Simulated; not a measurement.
Energy profile

The step: C₂H₅FO (OCCF) → C₂H₃F (C=CF) + H₂O; bonds formed: O1–H8; bonds broken: O1–C2, C5–H8 (atoms numbered as in the saddle structure below).

```tsv
atom	x (Å)	y (Å)	z (Å)
O1	-1.3073	-0.4395	0.5724
C2	0.3143	-0.5767	-0.2430
H3	-0.0055	-0.8784	-1.2341
H4	0.7210	-1.3615	0.3839
C5	0.6665	0.7713	-0.0262
F6	1.5361	1.0108	1.0109
H7	0.8573	1.4258	-0.8706
H8	-0.7224	0.6161	0.4300
H9	-2.0598	-0.5679	-0.0232
```

Electronic energies by CCSD(T) at an estimated basis limit (MP2 extrapolated from triple and quadruple zeta, plus CCSD(T) − MP2 in triple zeta), on PBE0-D4/def2-TZVP structures; C2H5FO, closed shell; no counterpoise correction. Basis: def2-TZVPP and def2-QZVPP; cores frozen in the correlated methods. Extrapolation: Hartree–Fock as exp(−7.88 √X), correlation as X^−2.97.

Question: Give the profile in kcal/mol, counted from the start structure. (Judge from chemistry; the value comes from the calculation.)

Answer: The calculation gives:
```tsv
point	kcal/mol
start structure	0.00
saddle	75.49
end structure	8.67
separated: H2O (O1, H8, H9; singlet) + C2H3F (linked as [CH2][CH][F]; C2, H3, H4, C5, F6, H7; singlet)	10.29
```

No T1 diagnostic of these runs exceeds 0.018.

For scale, one of the runs: CCSD(T)/def2-TZVPP, 194 basis functions (an equivalent command: `dft run in.yaml --threads 4`). Hardware: 4 CPU threads, shared host. Wall time 49 s; peak host memory 2.4 GiB.
